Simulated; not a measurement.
# C3H3NS (thiazole): RPA@PBE0/6-31G(d) (spherical functions)

Aim: the energy change on altering one bond length of C3H3NS (thiazole) at RPA@PBE0/6-31G* (spherical functions), from 2 runs. 

Program for the calculation: unnamed code.

74 further runs of the same task are left out: 74 set aside as unsound or not needed.

## (1) The system as given

C3H3NS has 8 atoms, charge 0, and is taken as a singlet. As SMILES, `c1cscn1`. The coordinates come from a PBE0-D4/def2-TZVP relaxation.

Bond lengths: C1–C2 1.361 Å, C2–S3 1.704 Å, S3–C4 1.716 Å, C1–N5 1.363 Å, C4–N5 1.296 Å, C1–H6 1.082 Å, C2–H7 1.079 Å, C4–H8 1.082 Å. Some angles: C1–C2–S3 109.5°, C2–C1–N5 115.8°, C2–S3–C4 89.4°, S3–C4–N5 115.0°, C1–N5–C4 110.4°, C1–C2–H7 128.7°, S3–C2–H7 121.8°, C2–C1–H6 124.8°, N5–C1–H6 119.4°, S3–C4–H8 121.0°.

## (2) The energy at RPA@PBE0/6-31G(d) (spherical functions)

input.yaml

```yaml
crystal:
  periodic: [false, false, false]
  atoms:
    - {symbol: C, position_ang: [-0.315900, 0.794600, 0.466600]}
    - {symbol: C, position_ang: [0.996500, 0.480400, 0.288700]}
    - {symbol: S, position_ang: [1.117900, -0.982000, -0.578300]}
    - {symbol: C, position_ang: [-0.594400, -1.067400, -0.640100]}
    - {symbol: N, position_ang: [-1.212700, -0.085900, -0.061700]}
    - {symbol: H, position_ang: [-0.675700, 1.673200, 0.985500]}
    - {symbol: H, position_ang: [1.870300, 1.021500, 0.615600]}
    - {symbol: H, position_ang: [-1.093800, -1.891400, -1.132100]}
basis:
  gaussian: {orbitals: 6-31G_st_-spherical.json}
hamiltonian: {xc: pbe0}
correlation: {method: rpa, frozen_orbitals: {C: 1, H: 0, "N": 1, S: 5}}
accuracy: high
```

The basis set 6-31G* is read from a file made from the Basis Set Exchange's data (not shown).

On the command line:

```
$ dft run input.yaml --threads 1 --pin off --max-ram 3480MiB --events-out events.jsonl --progress --plain --runs-dir runs
```

What it wrote:

```text
Warning: RAYON_NUM_THREADS=1 ignored (pool sized by the plan → 1); use --threads N
Functional definition: PBE0
  name "PBE0"
  parameter a = 0.25
  parameter kappa = 0.804
  parameter beta = 0.06672455060314922
  exchange = (1 - a)*pbe_x(kappa = kappa, mu = beta*pi^2/3) + a*exact_x
  correlation = pbe_c(beta = beta)
1919 factors; integrals over basis functions are off by at most 3.9e-9 eV
mean field evaluation 1: about -15469.1042 eV, gradient 4.7e1 eV
mean field evaluation 2: about -15469.4340 eV, gradient 4.7e1 eV
mean field evaluation 4: about -15474.3816 eV, gradient 1.4e1 eV
mean field evaluation 8: about -15474.8819 eV, gradient 4.9e-1 eV
mean field evaluation 16: about -15474.8826 eV, gradient 9.4e-5 eV
mean field -15474.88255327 eV, -568.6914445806 hartree, gradient 7.0e-8 eV, S^2 0.000000; 0 other end points of the search recorded, 0 dependent functions left out
9 core orbitals not correlated: weight in the atoms' cores, before any rotation towards them, 1.000 or more for the frozen orbitals, at most 0.000 for the correlated occupied ones
reference -15436.06070282 eV, -567.2647678908 hartree; 13, 13 occupied and 58, 58 virtual orbitals, 1919 factors
Total energy: -15461.10301091 eV, -568.1850557388 hartree
```

Run time: 12 s. Hardware: 1 thread of Arm Neoverse V1, shared host; peak memory 0.28 GiB.

## (3) The distorted shape

job.yaml

```yaml
crystal:
  periodic: [false, false, false]
  atoms:
    - {symbol: C, position_ang: [-0.136016, 0.355340, 0.207174]}
    - {symbol: C, position_ang: [1.176384, 0.041140, 0.029274]}
    - {symbol: S, position_ang: [1.297784, -1.421260, -0.837726]}
    - {symbol: C, position_ang: [-0.414516, -1.506660, -0.899526]}
    - {symbol: "N", position_ang: [-1.032816, -0.525160, -0.321126]}
    - {symbol: H, position_ang: [-0.675700, 1.673200, 0.985500]}
    - {symbol: H, position_ang: [2.050184, 0.582240, 0.356174]}
    - {symbol: H, position_ang: [-0.913916, -2.330660, -1.391526]}
basis:
  gaussian:
    orbitals: 6-31G_st_-spherical.json
hamiltonian:
  xc: {name: PBE0}
correlation:
  method: rpa
  frozen_orbitals: {C: 1, H: 0, "N": 1, S: 5}
accuracy: high
```

The basis set 6-31G* is read from a file made from the Basis Set Exchange's data (not shown).

On the command line:

```
$ dft run job.yaml --threads 1 --pin off --max-ram 3480MiB --events-out events.jsonl --progress --plain --runs-dir runs
```

What it wrote, cut to the lines that bear on the results:

```text
Warning: RAYON_NUM_THREADS=1 ignored (pool sized by the plan → 1); use --threads N
[... 2 set-up lines as earlier in the session ...]
[...]
1924 factors; integrals over basis functions are off by at most 4.0e-9 eV
[...]
mean field -15472.68523971 eV, -568.6106947965 hartree, gradient 3.5e-8 eV, S^2 0.000000; 0 other end points of the search recorded, 0 dependent functions left out
9 core orbitals not correlated: weight in the atoms' cores, before any rotation towards them, 1.000 or more for the frozen orbitals, at most 0.000 for the correlated occupied ones
reference -15433.47937644 eV, -567.1699058960 hartree; 13, 13 occupied and 58, 58 virtual orbitals, 1924 factors
Total energy: -15458.98692401 eV, -568.1072909796 hartree
```

Wall time 12 s (1 thread of Arm Neoverse V1, shared host); peak memory 0.28 GiB.

## (4) What came out

Level: RPA@PBE0/6-31G* (spherical functions), 9 core orbitals frozen.

```
                                                         quantity          value
                                        first shape: total energy  -568.18506 Eh
                    first shape: RPA correlation energy (valence)     -920.3 mEh
                                    distorted shape: total energy  -568.10729 Eh
                distorted shape: RPA correlation energy (valence)     -937.4 mEh
energy change with the C1–H6 bond stretched from 1.082 to 1.623 Å       2.116 eV
```

**Reading.** With the C1–H6 bond stretched from 1.082 to 1.623 Å the energy rises by 2.12 eV (49 kcal/mol). The first shape isn't relaxed at this level, so the change isn't measured from a minimum. 
